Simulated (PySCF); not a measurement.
**One shape, several levels: doublet C5H9N+**

Wanted: a comparison of 3 runs (UBLYP/6-31G*, UPBE/6-31G*, USVWN5/6-31G*) of doublet C5H9N+. Input form: a Python script.

Program for the calculation: PySCF 2.14.0.

2 further runs of the same task are left out: 2 set aside as unsound or not needed.

### Step 1. The molecule

The species is C5H9N+ (15 atoms), meant as a doublet with charge +1. As SMILES of the parent species, `C1=CCNCC1`. The shape is that of a GFN2-xTB optimisation. This is one conformer, not always the lowest. That shape belongs to the parent species and isn't relaxed for this state.

Bond lengths: C1–C2 1.323 Å, C2–C3 1.504 Å, C3–N4 1.454 Å, N4–C5 1.451 Å, C1–C6 1.500 Å, C5–C6 1.535 Å, C1–H7 1.082 Å, C2–H8 1.080 Å, C3–H9 1.093 Å, C3–H10 1.099 Å, N4–H11 1.017 Å, C5–H12 1.094 Å, C5–H13 1.093 Å, C6–H14 1.096 Å, C6–H15 1.092 Å. Some angles: C1–C2–C3 122.2°, C2–C1–C6 122.6°, C2–C3–N4 113.8°, C3–N4–C5 110.8°, N4–C5–C6 112.7°, C1–C6–C5 110.3°, C1–C2–H8 121.5°, C3–C2–H8 116.4°, C2–C1–H7 121.0°, C6–C1–H7 116.4°.

### Step 2. The energy at UBLYP/6-31G(d) (spherical functions) (run 1)

job.py

```python
from pyscf import gto, dft

mol = gto.M(
    atom='''
C   -1.183840  -0.684800   0.344260
C   -0.109480  -1.026950   1.036330
C    1.238000  -0.408780   0.780720
N    1.322450   0.312460  -0.478730
C    0.156140   1.154090  -0.670490
C   -1.148980   0.350020  -0.741490
H   -2.140520  -1.153320   0.532040
H   -0.158470  -1.761700   1.826970
H    2.015080  -1.177740   0.795380
H    1.465190   0.300750   1.588320
H    1.372630  -0.356120  -1.243200
H    0.113430   1.846230   0.175610
H    0.297760   1.737230  -1.584100
H   -1.230430  -0.148370  -1.714560
H   -2.008960   1.017000  -0.647060
''',
    charge=1,
    spin=1,
    verbose=3,
    max_memory=1860,
    basis='6-31g*',
)

mf = dft.UKS(mol)
mf.xc = 'blyp'
mf.conv_tol = 1e-10
mf.grids.level = 5
mf.kernel()
if not mf.converged:
    mf = mf.newton().run(mf.mo_coeff, mf.mo_occ)

e_tot = mf.e_tot
print(f'total energy: {e_tot:.8f} hartree')
```

Launch:

```console
$ OMP_NUM_THREADS=1 python job.py
```

Log:

```text
SCF not converged.
SCF energy = -250.235237967483 after 50 cycles  <S^2> = 0.75195324  2S+1 = 2.0019523
converged SCF energy = -250.235237969762  <S^2> = 0.75195308  2S+1 = 2.0019521
total energy: -250.23523797 hartree
```

Run time: 89 s. Hardware: 1 thread of Intel Xeon 6975P-C (Granite Rapids), shared host; peak memory 1 GiB.

### Step 3. A single-point energy at UPBE/6-31G(d) (spherical functions) (run 2)

job.py

```python
from pyscf import gto, dft

mol = gto.M(
    atom='''
C     -2.237133    -1.294084     0.650557
C     -0.206887    -1.940654     1.958380
C      2.339481    -0.772482     1.475347
N      2.499068     0.590464    -0.904669
C      0.295062     2.180914    -1.267042
C     -2.171258     0.661442    -1.401213
H     -4.044997    -2.179459     1.005410
H     -0.299465    -3.329131     3.452473
H      3.807949    -2.225606     1.503050
H      2.768808     0.568335     3.001490
H      2.593895    -0.672969    -2.349308
H      0.214352     3.488869     0.331855
H      0.562685     3.282889    -2.993515
H     -2.325176    -0.280379    -3.240049
H     -3.796384     1.921851    -1.222766
''',
    basis='6-31g*',
    spin=1,
    verbose=3,
    unit='bohr',
    max_memory=1860,
    charge=1,
)

mf = dft.UKS(mol)
mf.xc = 'pbe'
mf.grids.level = 5
mf.conv_tol = 1e-10
mf.kernel()
if not mf.converged:
    mf = mf.newton().run(mf.mo_coeff, mf.mo_occ)

e_tot = mf.e_tot
print('E = %.10f Eh' % e_tot)
```

Launch:

```console
$ OMP_NUM_THREADS=1 python job.py
```

Log:

```text
converged SCF energy = -250.031072897398  <S^2> = 0.7519584  2S+1 = 2.0019574
E = -250.0310728974 Eh
```

Run time: 62 s. Hardware: 1 thread of Intel Xeon 6975P-C (Granite Rapids), shared host; peak memory 0.56 GiB.

### Step 4. The energy at USVWN5/6-31G(d) (spherical functions) (run 3)

run.py

```python
from pyscf import gto, dft

mol = gto.Mole()
mol.atom = '''
C     -2.237133    -1.294084     0.650557
C     -0.206887    -1.940654     1.958380
C      2.339481    -0.772482     1.475347
N      2.499068     0.590464    -0.904669
C      0.295062     2.180914    -1.267042
C     -2.171258     0.661442    -1.401213
H     -4.044997    -2.179459     1.005410
H     -0.299465    -3.329131     3.452473
H      3.807949    -2.225606     1.503050
H      2.768808     0.568335     3.001490
H      2.593895    -0.672969    -2.349308
H      0.214352     3.488869     0.331855
H      0.562685     3.282889    -2.993515
H     -2.325176    -0.280379    -3.240049
H     -3.796384     1.921851    -1.222766
'''
mol.verbose = 4
mol.basis = '6-31g*'
mol.charge = 1
mol.max_memory = 1860
mol.spin = 1
mol.unit = 'bohr'
mol.build()

mf = dft.UKS(mol)
mf.xc = 'svwn'
mf.grids.level = 5
mf.conv_tol = 1e-10
mf.kernel()
if not mf.converged:
    mf = mf.newton().run(mf.mo_coeff, mf.mo_occ)

e_tot = mf.e_tot
print('Final energy', e_tot)
```

Launch:

```console
$ OMP_NUM_THREADS=1 python run.py
```

Log:

```text
PySCF version 2.14.0

[... 143 lines left out ...]
converged SCF energy = -248.077181929006  <S^2> = 0.75137811  2S+1 = 2.0013776
Final energy -248.0771819290061
```

It took 38 s on 1 thread of Intel Xeon 6975P-C (Granite Rapids), shared host; peak memory 0.36 GiB.

### Step 5. Overview of the runs

| run | level | energy (Eh) | HOMO energy (eV) | LUMO energy (eV) | ⟨S²⟩ | wall time |
| --- | --- | --- | --- | --- | --- | --- |
| 1 | UBLYP/6-31G* (spherical functions) | -250.235238 | -11.22 | -11.03 | 0.752 | 89 s |
| 2 | UPBE/6-31G* (spherical functions) | -250.031073 | -11.37 | -11.20 | 0.752 | 62 s |
| 3 | USVWN5/6-31G* (spherical functions) | -248.077182 | -11.49 | -11.40 | 0.751 | 38 s |

### Step 6. Outcome

```
                                 quantity          value
                      run 3: total energy  -248.07718 Eh
run 3: HOMO energy (highest over α and β)      -11.49 eV
 run 3: LUMO energy (lowest over α and β)      -11.40 eV
                              run 3: ⟨S²⟩          0.751
```

**Reading.** Totals of different functionals can't be ranked against each other. All runs together took 3.1 min, the longest 89 s.
